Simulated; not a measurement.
Input (r2SCANh/def2-TZVPD):

Input:
```yaml
crystal:
  periodic: [false, false, false]
  atoms:
    - {symbol: C, position_ang: [0.00227663, 1.20322040, 0.44486336]}
    - {symbol: C, position_ang: [-0.00323775, -1.10658101, 0.32114868]}
    - {symbol: C, position_ang: [0.75429655, 0.05058455, -0.25644294]}
    - {symbol: C, position_ang: [-0.75323020, 0.05431008, -0.25880444]}
    - {symbol: H, position_ang: [0.00551906, 2.07512735, -0.24949554]}
    - {symbol: H, position_ang: [-0.00521134, -1.21291184, 1.41329693]}
    - {symbol: H, position_ang: [-0.00467620, -2.04349842, -0.23866461]}
    - {symbol: H, position_ang: [1.26715092, -0.01708750, -1.21288037]}
    - {symbol: H, position_ang: [-1.26341383, -0.01083375, -1.21684443]}
basis:
  gaussian:
    orbitals: def2-TZVPD
hamiltonian:
  xc: {name: r2SCANh}
total_charge: -1
output: {forces: true}
```

Output:

```
WARN dft: RAYON_NUM_THREADS=4 ignored (pool sized by the plan → 4); use --threads N
Functional definition: r2SCANh
integrals: 0.08 GiB planned
951 factors; their error is unknown
mean field: 0.95 GiB planned
mean field evaluation 1: about -4219.7446 eV, gradient 4.0e1 eV
mean field evaluation 2: about -4190.8543 eV, gradient 9.1e1 eV
mean field evaluation 4: about -4223.9001 eV, gradient 6.6e0 eV
mean field evaluation 8: about -4224.0399 eV, gradient 3.1e-1 eV
mean field evaluation 16: about -4224.0054 eV, gradient 7.6e-4 eV
mean field -4224.00541241 eV, -155.2293357724 hartree, gradient 3.0e-5 eV, S^2 0.000000; 0 other end points of the search recorded, 0 dependent functions left out
the calculation of the forces begins
reference -4224.00542672 eV, -155.2293362981 hartree; 15, 15 occupied and 178, 178 virtual orbitals, 951 factors
Total energy: -4224.00542672 eV, -155.2293362981 hartree
Atom 0 at     0.002277     1.203220     0.444863 Å, force    -0.000448    -0.310897    -0.204554 eV/Å
Atom 1 at    -0.003238    -1.106581     0.321149 Å, force     0.000481     0.159989    -0.054868 eV/Å
Atom 2 at     0.754297     0.050585    -0.256443 Å, force    -0.238971     0.041317     0.137587 eV/Å
Atom 3 at    -0.753230     0.054310    -0.258804 Å, force     0.238740     0.040136     0.138335 eV/Å
Atom 4 at     0.005519     2.075127    -0.249496 Å, force    -0.000112    -0.035843     0.014834 eV/Å
Atom 5 at    -0.005211    -1.212912     1.413297 Å, force     0.000099     0.037973    -0.003029 eV/Å
Atom 6 at    -0.004676    -2.043498    -0.238665 Å, force     0.000108     0.031346    -0.019508 eV/Å
Atom 7 at     1.267151    -0.017087    -1.212880 Å, force    -0.000180     0.017991    -0.004399 eV/Å
Atom 8 at    -1.263414    -0.010834    -1.216844 Å, force     0.000283     0.017989    -0.004398 eV/Å
Dipole moment:    -0.000609    -0.692655    -0.703853 e Å
```
